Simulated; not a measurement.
Results of r²SCAN0 (PAW) for cubic Cu3N.

Input:

Input:
```yaml
crystal:
  lattice:
    - [3.807, 0.0, 0.0]
    - [0.0, 3.807, 0.0]
    - [0.0, 0.0, 3.807]
  atoms:
    - { symbol: Cu, position: [0.5, 0.0, 0.0] }
    - { symbol: Cu, position: [0.0, 0.5, 0.0] }
    - { symbol: Cu, position: [0.0, 0.0, 0.5] }
    - { symbol: N, position: [0.0, 0.0, 0.0] }
basis:
  ecutwfc: 520
  ecutrho_ratio: 4
  xc_grid: 3
kpoints:
  mp_grid: { grid: [6, 6, 6] }
hamiltonian:
  xc: r2scan0
  dispersion: none
  pseudopotentials: { kind: paw }
scf:
  occupations: { method: fermi_dirac, width: 0.01 }
  convergence: { dr2_threshold: 0.0000000004 }
output:
  forces: true
  stress: true
  eigenvalues: true
```

Problem. How many irreducible k-points, plane waves at Γ does the program set up, and what pressure does the run end with?

Solution. 20 irreducible k-points, 1503 plane waves at Γ; P = -0.95 GPa, so the cell is stretched on average and its volume would shrink at this level.

Excerpt of the program's output:

```
WARN output.stress: scf.exx.energy_threshold = 1e-6 eV is looser than the 4e-8 eV advised for a stress under a hybrid functional (1e-8 eV for each atom of the …
Crystal: 4 atoms, lattice volume = 55.176 Å³
Basis set: ecut = 520 eV, 1503 PW (Γ), exchange–correlation on 90×90×90 points (27 copies of the dense FFT grid, shifted against one another)
Bands: 38, of which v1, the nominal top of the filled ones, is band 31 counted from 1 (30 counted from 0)
Symmetry: 48 space group operations
Space group: Pm-3m (ITA 221), of the structure as read, at distance tolerance 3.8e-5 Å
k-points: 20 of 216
Functional: x = r2scan, c = r2scan; τ floored in thin density (d = 2e-4 eV/Å³), warm-up for x = 0.75 r2scan + 0.25 exact, c = r2scan; τ floored in thin density (d = 2e-4 eV/Å³)
SCF iter   1: F=—  HF=-20277.636375 eV  |F-HF|=—  |Δ(HF+E_count)|=         —  Δρ=3.88e-2  dr2=5.00e-1  dr2_τ=9.41e-2
SCF iter   2: F=—  HF=-20277.749799 eV  |F-HF|=—  |Δ(HF+E_count)|=   1.13e-1  Δρ=4.66e-2  dr2=7.24e-1  dr2_τ=5.88e-3
  ...
Crystal: 4 atoms, lattice volume = 55.176 Å³
Initial density: handed on by an earlier stage of this run
Functional: x = 0.75 r2scan + 0.25 exact, c = r2scan; τ floored in thin density (d = 2e-4 eV/Å³)
Crystal: 4 atoms, lattice volume = 55.176 Å³
SCF 3 converged in 9 iterations: F = -20271.007491 eV  dr2 = 1.76e-11
Crystal: 4 atoms, lattice volume = 55.176 Å³
SCF iter   2: F=—  HF=-20271.007492 eV  |F-HF|=—  |Δ(HF+E_count)|=   3.25e-9  Δρ=1.33e-6  dr2=5.23e-10  dr2_τ=9.07e-11
SCF iter   3: F=—  HF=-20271.007492 eV  |F-HF|=—  |Δ(HF+E_count)|=  1.75e-10  Δρ=1.16e-6  dr2=4.27e-10  dr2_τ=8.98e-12
SCF 4 converged in 4 iterations: F = -20271.007492 eV  dr2 = 9.18e-12
Free energy (F): -20271.007492 eV
Internal energy: -20271.007492 eV  (E = F + TS)
E sigma→0 (E₀):  -20271.007492 eV
Fermi energy:    10.787409 eV
--- Forces (eV/Å), atoms counted from 1 ---
  atom   1  Cu    -0.00000000    -0.00000000     0.00000000
  atom   2  Cu     0.00000000     0.00000000     0.00000000
  atom   3  Cu     0.00000000     0.00000000     0.00000000
  atom   4  N     -0.00000000     0.00000000    -0.00000000
--- Stress (GPa, compression-positive) ---
       -0.951451       0.000000       0.000000
       -0.000000      -0.951451       0.000000
        0.000000       0.000000      -0.951451
  P = ⅓ Tr σ = -0.9515 GPa (-9.515 kbar)
```

The PAW data were made under PBE.

Note: cell and atoms aren't relaxed at this level (pressure -1.0 GPa).

The result took roughly 4 core-minutes.
